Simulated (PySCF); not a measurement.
Spectrum to structure. Method: TDDFT PBE0/def2-SVPD, vertical, gas phase, core orbitals frozen in the response in PySCF. Geometries: GFN2-xTB, one conformer each.

```csv
state,E (eV),f
S1,7.36,0.297
S2,7.50,0.031
S3,7.53,0.023
S4,7.69,0.056
S5,7.94,0.022
S6,8.09,0.017
S7,8.20,0.0054
S8,8.36,0.014
```

Triplets computed (Tamm–Dancoff): 4.46, 6.38, 6.90 eV.

Question: Which candidate is it? All have the formula C5H7N.
A. `N#C[C@@H](C=C)C`
B. `C(/C(C)=N/[H])C#C`
C. `C(=C)C[C@H]1N=C1`
D. `C=C(C)[C@H]1C=N1`

Answer: A. Its S1, at 7.36 eV, is the highest among the candidates; the nearest of the others has S1 at 5.33 eV. S1 is HOMO→LUMO (74%), HOMO-2→LUMO (11%). Löwdin shares by element: HOMO carbon 80% or more (atoms not listed hold the other 19%); LUMO carbon 62% or more, nitrogen 7%, hydrogen 6% or more (atoms not listed hold the other 25%). At the same level the other candidates give, for their lowest levels:
- `C=CC[C@@H]1C=N1`: 4.91 eV (f 0.000); 5.87 eV (f 0.005); 6.78 eV (f 0.022); 7.08 eV (f 0.020); 7.28 eV (f 0.268); T1 4.15 eV; HOMO -7.54, LUMO -0.71 eV
- `[H]/N=C(\C)CC#C`: 5.33 eV (f 0.006); 6.39 eV (f 0.001); 6.67 eV (f 0.013); 6.79 eV (f 0.005); 6.96 eV (f 0.018); T1 4.52 eV; HOMO -7.37, LUMO -0.16 eV
- `C=C(C)[C@H]1C=N1`: 4.40 eV (f 0.004); 6.32 eV (f 0.000); 6.59 eV (f 0.077); 6.62 eV (f 0.395); 6.79 eV (f 0.033); T1 3.78 eV; HOMO -6.81, LUMO -0.86 eV

Conformer computed: `[CH2:1]=[CH:2][C@@H:3]([CH3:4])[C:5]#[N:6]`: C1–C2–C3–C4 118°.

Timing: 4 timed runs behind this (TDDFT PBE0/def2-SVPD; inputs of 13 atoms) needed 21 to 28 s of wall time each, on one thread of Arm Neoverse V2 or Intel Xeon Platinum 8259CL (where recorded). Some hosts were shared, so the times are rough.
